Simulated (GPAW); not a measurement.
# A workflow on CH4N2 (SMILES [H]/N=C/N), part 2 of 2

GPAW 26.7.0. The steps go on from the part before.

### Step 3. The harmonic vibrations at OLYP-D3(0)/dzp (scalar-relativistic datasets, shape nonlinear) (run 2)

File relaxed.xyz:

```xyz
7
Lattice="9.0503 0.0 0.0 0.0 8.1663 0.0 0.0 0.0 8.1299" Properties=species:S:1:pos:R:3:forces:R:3 energy=-37.38413672518329 pbc="F F F"
N        3.81954086       3.06414685       3.52858094       0.03262202       0.01548481      -0.02322092
C        4.51190974       4.08877621       3.90544208      -0.00964873      -0.00575444      -0.01563963
N        5.75449787       3.95230399       4.51789858       0.00039513       0.01192975       0.02498673
H        2.98676610       3.40757633       3.01630682      -0.00631155      -0.02327227       0.03137844
H        4.22972208       5.15843320       3.73446582       0.04510613       0.01802465       0.00458797
H        6.01776369       4.70454038       5.16178066      -0.01459213       0.03447843       0.00058480
H        5.91632827       3.01483717       4.90878608       0.01969504      -0.00565200      -0.02114937
```

File gs.py:

```python
from ase.calculators.mixing import SumCalculator
from ase.io import read
from ase.thermochemistry import IdealGasThermo
from ase.vibrations import Vibrations
from dftd3.ase import DFTD3
from gpaw import GPAW, setup_paths
from gpaw.atom.configurations import parameters
from gpaw.atom.generator import Generator

# Structure
molecule = read('relaxed.xyz')

# Generate the setups first
for symbol in ['C', 'H', 'N']:
    Generator(symbol, xcname='GGA_X_OPTX+GGA_C_LYP', scalarrel=True, nofiles=True, txt=None).run(**parameters[symbol])
setup_paths.insert(0, '.')

# DFT calculator
calc = GPAW(mode='lcao',
            basis='dzp',
            poissonsolver={'name': 'MomentCorrectionPoissonSolver', 'poissonsolver': 'fast', 'moment_corrections': 9},
            h=0.18,
            maxiter=100,
            xc='GGA_X_OPTX+GGA_C_LYP',
            convergence={'density': 1e-05},
            symmetry='off',
            occupations={'name': 'fermi-dirac', 'width': 0.01},
            txt='gs.txt')
molecule.calc = SumCalculator([DFTD3(method='OLYP', damping='d3zero'), calc])

energy = molecule.get_potential_energy()
vib = Vibrations(molecule, delta=0.02)
vib.run()
vib.summary()
freqs = vib.get_frequencies()
zpe = vib.get_zero_point_energy()

thermo = IdealGasThermo(vib_energies=vib.get_energies(), potentialenergy=energy, atoms=molecule, geometry='nonlinear',
                        symmetrynumber=1, spin=0.0, ignore_imag_modes=True)
H = thermo.get_enthalpy(400.0, verbose=False)
S = thermo.get_entropy(400.0, 101325.0, verbose=False)
G = thermo.get_gibbs_energy(temperature=400.0, pressure=101325.0)
```

Run with:

```
$ python gs.py > gs.log
```

Log:

```text
---------------------
  #    meV     cm^-1
---------------------
  0   16.9i    136.3i
  1   14.2i    114.6i
  2    5.8i     46.5i
  3   14.1     113.6
  4   17.4     140.4
  5   22.8     183.9
  6   48.2     389.1
  7   69.2     558.3
  8   78.5     633.1
  9   98.7     795.9
 10  124.6    1005.1
 11  134.6    1086.0
 12  135.7    1094.5
 13  163.3    1316.9
 14  170.7    1376.6
 15  195.6    1577.3
 16  211.3    1704.3
 17  371.3    2994.9
 18  420.4    3390.5
 19  430.7    3473.9
 20  445.1    3590.2
---------------------
Zero-point energy: 1.576 eV
Enthalpy components at T = 400.00 K:
===============================
Enthalpy components at T = 400.00 K:
===============================
E_pot                -37.384 eV
E_ZPE                  1.549 eV
Cv_trans (0->T)        0.052 eV
Cv_rot (0->T)          0.052 eV
Cv_vib (0->T)          0.054 eV
-------------------------------
U                    -35.678 eV
===============================
(C_v -> C_p)           0.034 eV
-------------------------------
H                    -35.643 eV
===============================

Entropy components at T = 400.00 K and P = 101325.0 Pa:
=================================================
{"":15s}{"S":13s}     {"T*S:13s}
S_trans (1 bar)    0.0016808 eV/K        0.672 eV
S_rot              0.0009696 eV/K        0.388 eV
S_elec             0.0000000 eV/K        0.000 eV
S_vib              0.0001944 eV/K        0.078 eV
S (1 bar -> P)    -0.0000011 eV/K       -0.000 eV
-------------------------------------------------
S                  0.0028436 eV/K        1.137 eV
=================================================

Free energy components at T = 400.00 K and P = 101325.0 Pa:
=======================
    H        -35.643 eV
 -T*S         -1.137 eV
-----------------------
    G        -36.781 eV
=======================
```

gs.txt, cut to the lines that bear on the results:

```text
[...]
Number of symmetries: 1
[...]
  Number of IBZ points: 1
[...]
basis functions: 59
Spin-components: 1 (collinear spins)
Bands:           15
[...]
  Valence electrons: 18.0
[...]
  Grid points: [52 44 44]
  Charge: 0.0  # |e|
[...]
    cutoffs:
[...]
occupation numbers:
  Fermi-Dirac:
[...]
xc functional:
  name: GGA_X_OPTX+GGA_C_LYP with 2 nearest neighbor stencil
[...]
|iter     |     time |      energy | eigst |  dens |
[...]
|iter:   1| 00:02:32 |  -37.180659c|      c|       |
[...]
Converged in 9 steps
[...]
dipole moment: (0.137352, 0.392791, 0.262398)  # |e|*Ang
Fermi level: -5.136
[...]
|iter:   9| 00:02:38 |  -37.178897c|      c| -5.26c|
Converged in 9 steps
[...]
Energy contributions relative to reference atoms: (reference = -4045.730654)
Energy contributions:
  Kinetic:          30.981010
  Coulomb:         -34.584967
  Zero:              0.614413
  External:          0.000000
  Xc:              -34.189354
  Entropy:          -0.000000
  Spinorbit:         0.000000
  ----------------------------
  Free energy:     -37.178897
  Extrapolated:    -37.178897
dipole moment: (0.132630, 0.393113, 0.267946)  # |e|*Ang
Fermi level: -5.136
Eigenvalues  # (at kpt = [0.000, 0.000, 0.000])
| band index |      eig [eV] | occ [0-2] |
|------------|---------------|-----------|
|          0 |       -23.215 |     2.000 |
|          1 |       -20.838 |     2.000 |
|          2 |       -14.687 |     2.000 |
|          3 |       -13.112 |     2.000 |
|          4 |       -10.673 |     2.000 |
|          5 |       -10.551 |     2.000 |
|          6 |        -8.481 |     2.000 |
|          7 |        -5.735 |     2.000 |
|          8 |        -5.441 |     2.000 |
|          9 |         0.020 |     0.000 |
|         10 |         1.306 |     0.000 |
|         11 |         1.944 |     0.000 |
[...]
Gap: 5.461 eV
Transition (v -> c):
[...]
Forces  # eV/Ang
|        x |        y |        z |
|----------|----------|----------|
|  0.03757 |  0.05227 | -0.02095 |  # N    0
|  0.00943 | -0.06152 |  0.02045 |  # C    1
|  0.06456 | -0.25140 |  0.18982 |  # N    2
|  0.00336 | -0.02090 |  0.03703 |  # H    3
|  0.06004 | -0.00754 |  0.00053 |  # H    4
| -0.03787 |  0.03971 | -0.02604 |  # H    5
| -0.07067 |  0.29344 | -0.20624 |  # H    6
Force computation time: 0.150  # s
timing:  # [seconds]
  Total:  158.663  # ━━━━━━━━━━━━━━━━━━━━━━━━━━━━━━━━━━━━━━━━━━━━━━━━━━━━━━━━
  Init:     3.736  # ━╸
  SCF:    127.722  # ━━━━━━━━━━━━━━━━━━━━━━━━━━━━━━━━━━━━━━━━━━━━━
  Forces:   6.536  # ━━╸
  Move:    20.488  # ━━━━━━━
```

It took 2.7 min on 1 thread of Arm Neoverse V2, shared host; peak memory 0.48 GiB.

### Step 4. Results

What follows sums up all 2 parts.

| quantity | value |
| --- | --- |
| run 1, OLYP-D3(0)/dzp: energy as printed (from the program's reference atoms) | -37.3841 eV |
| run 1, OLYP-D3(0)/dzp: dipole moment | 2.37 D |
| run 1, OLYP-D3(0)/dzp: HOMO energy | -5.44 eV |
| run 1, OLYP-D3(0)/dzp: LUMO energy | 0.03 eV |
| run 1, OLYP-D3(0)/dzp: HOMO–LUMO gap | 5.47 eV |
| run 1, OLYP-D3(0)/dzp: dispersion energy | -19.58 kJ/mol |
| run 2, OLYP-D3(0)/dzp: lowest harmonic wavenumber | 389 cm⁻¹ |
| run 2, OLYP-D3(0)/dzp: highest harmonic wavenumber | 3590 cm⁻¹ |
| run 2, OLYP-D3(0)/dzp: zero-point energy | 149.5 kJ/mol |
| run 2, OLYP-D3(0)/dzp: ideal-gas entropy at 400 K and 101325 Pa (symmetry number 1 as used) | 65.6 cal/(mol K) |

In words: The optimisation (run 1, OLYP-D3(0)/dzp) took 33 steps and changed the energy by -0.119 eV. All 15 modes (run 2, OLYP-D3(0)/dzp) are real, so the shape is a minimum at this level.
